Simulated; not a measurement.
The F1–H2 bond of HF is stretched (multiplicity 1).


Cores are frozen in the correlated methods.

Codes used: the program. Values without a source in brackets are computed.

FIC-MRCISD+Q on CASSCF(8,5)/cc-pVTZ, total energies (hartree):

```tsv
R (Å)	CASSCF	MRCISD	weight c² of the reference
0.925	-100.082250	-100.325902	0.96088
1.618	-99.954187	-100.181578	0.96098
3.698	-99.900804	-100.111765	0.96632
```

Q: Add the Davidson correction (E_MRCISD − E_CASSCF)(1 − c²)/c² and give the energies above the first point at the three levels.

A: 
Corrections (hartree): -0.009920, -0.009233, -0.007352. Above the first point (kcal/mol):
- R = 1.618 Å: CASSCF 80.4, MRCISD 90.6, with the correction 91.0
- R = 3.698 Å: CASSCF 113.9, MRCISD 134.4, with the correction 136.0
